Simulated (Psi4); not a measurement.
**OH− (hydroxide): wB97M-V/cc-pV5Z (sweep point 4)**

What is the vertical electron affinity of OH− (hydroxide) at wB97M-V/cc-pV5Z (sweep point 4)? 

The calculation is run with Psi4 1.11.

### 1 The molecule

The species is OH− (2 atoms), meant as a singlet with charge -1. SMILES: `[OH-]`. The shape is that of a PBE0-D4/def2-TZVPD optimisation.

Bond lengths: O1–H2 0.964 Å.

### 2 A single-point energy at wB97M-V/cc-pV5Z (sweep point 4)

calc.in

```
memory 1600 mb

molecule {
  -1 1
  O      0.77818922    -0.24906590     0.40156680
  H     -0.77818922     0.24906590    -0.40156680
  units au
  symmetry c1
}

set basis cc-pV5Z
set puream true
set scf_type pk
set dft_radial_points 99
set dft_spherical_points 590

e_tot, wfn = energy('wb97m-v', return_wfn=True)
print_variables()
```

Run with:

```bash
$ psi4 -i calc.in -o calc.out -n 1
```

calc.out:

```text
[...]
  Running in c1 symmetry.
[...]
  Nuclear repulsion =    4.393567041470714
[...]
  Multiplicity = 1
[...]
  Nalpha       = 5
  Nbeta        = 5
[...]
    Number of basis functions: 146
[...]
   @RKS iter   1:   -75.50190390961041   -3.21021e-01   5.91147e-03 ADIIS/DIIS
[...]
   @RKS iter   7:   -75.80024608490558   -1.28355e-07   3.87682e-07 DIIS
[...]
    Orbital Energies [Eh]
    ---------------------
    Doubly Occupied:
       1A    -18.942173     2A     -0.695034     3A     -0.176367
       4A     -0.038517     5A     -0.038517
[...]
  @RKS Final Energy:   -75.80024608490558
   => Energetics <=
    Nuclear Repulsion Energy =              4.3935670414707140
    One-Electron Energy =                -116.5381075555364987
    Two-Electron Energy =                  42.8306375144941143
    DFT Exchange-Correlation Energy =      -6.5284492091354798
    Empirical Dispersion Energy =           0.0000000000000000
    VV10 Nonlocal Energy =                  0.0421061238015543
    Total Energy =                        -75.8002460849055808
[...]
 Multipole Moments:
 ------------------------------------------------------------------------------------
     Multipole            Electronic (a.u.)      Nuclear  (a.u.)        Total (a.u.)
 ------------------------------------------------------------------------------------
 L = 1.  Multiply by 2.5417464519 to convert [e a0] to [Debye]
 Dipole X            :         -0.0000000            0.0000000           -0.0000000
 Dipole Y            :         -0.0000000            0.0000000           -0.0000000
 Dipole Z            :          0.3586793           -0.8494811           -0.4908019
 Magnitude           :                                                    0.4908019
[...]
```

Wall time 79 s (1 thread of Intel Xeon Platinum 8259CL at 2.50GHz (Skylake/Cascade Lake), shared host); peak memory 1.2 GiB.

### 3 Doublet [OH]2− at the same level

ho.in

```
memory 1600 MB

molecule {
  -2 2
  O      0.77818922    -0.24906590     0.40156680
  H     -0.77818922     0.24906590    -0.40156680
  units au
  symmetry c1
}

set {
  reference uks
  puream true
  scf_type pk
  dft_radial_points 99
  dft_spherical_points 590
  maxiter 150
}

result, w = energy('wb97m-v/cc-pV5Z', return_wfn=True)
```

Run with:

```bash
$ psi4 -n 1 ho.in ho.out
```

ho.out:

```text
[...]
  Running in c1 symmetry.
[...]
  Nuclear repulsion =    4.393567041470714
[...]
  Multiplicity = 2
[...]
  Nalpha       = 6
  Nbeta        = 5
[...]
    Number of basis functions: 146
[...]
   @UKS iter   1:   -75.05926341302452    1.21619e-01   6.67735e-03 DIIS/ADIIS
[...]
   @UKS iter   9:   -75.49365667062432   -1.42174e-07   7.75517e-07 DIIS
[...]
   @S^2 Observed:                7.518178856E-01
[...]
    Orbital Energies [Eh]
    ---------------------
    Alpha Occupied:
       1A    -18.731877     2A     -0.479323     3A      0.034347
       4A      0.172759     5A      0.172759     6A      0.317985
    Alpha Virtual:
       7A      0.698505     8A      0.737566     9A      0.781087
      10A      0.781087    11A      0.945924    12A      0.945924
      13A      1.025179    14A      1.158645    15A      1.343138
      16A      1.450066    17A      1.450066    18A      1.600656
      19A      1.600656    20A      1.739141    21A      1.906949
      22A      1.906949    23A      2.058267    24A      2.058271
      25A      2.124878    26A      2.211716    27A      2.211716
[...]
  @UKS Final Energy:   -75.49365667062432
   => Energetics <=
    Nuclear Repulsion Energy =              4.3935670414707140
    One-Electron Energy =                -118.3621536709722193
    Two-Electron Energy =                  44.9845006827875693
    DFT Exchange-Correlation Energy =      -6.5543971826566345
    Empirical Dispersion Energy =           0.0000000000000000
    VV10 Nonlocal Energy =                  0.0448264587462502
    Total Energy =                        -75.4936566706243184
[...]
 Multipole Moments:
 ------------------------------------------------------------------------------------
     Multipole            Electronic (a.u.)      Nuclear  (a.u.)        Total (a.u.)
 ------------------------------------------------------------------------------------
 L = 1.  Multiply by 2.5417464519 to convert [e a0] to [Debye]
 Dipole X            :         -0.0000000            0.0000000           -0.0000000
 Dipole Y            :         -0.0000000            0.0000000           -0.0000000
 Dipole Z            :          2.5130066           -0.8494811            1.6635254
 Magnitude           :                                                    1.6635254
[...]
```

It took 1.7 min on 1 thread of Intel Xeon Platinum 8259CL at 2.50GHz (Skylake/Cascade Lake), shared host; peak memory 1.2 GiB.

### 4 What came out

Level: wB97M-V/cc-pV5Z (sweep point 4).

| quantity | value |
| --- | --- |
| singlet OH−: total energy | -75.80025 Eh |
| singlet OH−: HOMO energy | -1.05 eV |
| singlet OH−: LUMO energy | 7.91 eV |
| singlet OH−: HOMO–LUMO gap (to an unbound level, set by the basis) | 8.96 eV |
| doublet [OH]2−: total energy | -75.49366 Eh |
| doublet [OH]2−: HOMO energy (highest over α and β) | 8.65 eV |
| doublet [OH]2−: LUMO energy (lowest over α and β) | 13.61 eV |
| doublet [OH]2−: ⟨S²⟩ | 0.752 |
| vertical electron affinity (to the doublet dianion) | -8.343 eV |

**Reading.** The dianion lies 8.34 eV (805 kJ/mol) above the anion: the electron isn't bound at this level, and such a value depends on the basis. Without diffuse functions anions come out too high. The HOMO (doublet [OH]2−) lies at positive energy, 8.65 eV; only total energies tell whether the electron is bound.
